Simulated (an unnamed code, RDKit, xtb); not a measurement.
Species: N2O, net charge 0, singlet state. SMILES: N#[N+][O-]

Atoms: N1, N2, O3. Bonds: N1-N2, N2-O3.

Optimised bond lengths (Å) and angles (degrees) at several levels: MMFF94 with RDKit; GFN1-xTB with xtb; SVWN5/def2-TZVP with the unnamed code; r2SCAN/def2-TZVP with the unnamed code; B3LYP-D3(BJ)/def2-TZVP with the unnamed code; PBE0/def2-TZVP with the unnamed code; wB97X-V/def2-TZVP with the unnamed code.

```
coordinate  MMFF94  GFN1-xTB  SVWN5/def2-TZVP  r2SCAN/def2-TZVP  B3LYP-D3(BJ)/def2-TZVP  PBE0/def2-TZVP  wB97X-V/def2-TZVP
----------  ------  --------  ---------------  ----------------  ----------------------  --------------  -----------------
N1-N2        1.087     1.104                …             1.127                   1.121           1.118              1.116
N2-O3        1.424     1.158                …             1.180                   1.183           1.174              1.181
N1-N2-O3     180.0     180.0                …             180.0                   180.0           180.0              180.0
```

**Question.** Complete the blanks.

**Answer.** 
- N1-N2, SVWN5/def2-TZVP: 1.130
- N2-O3, SVWN5/def2-TZVP: 1.175
- N1-N2-O3, SVWN5/def2-TZVP: 180.0
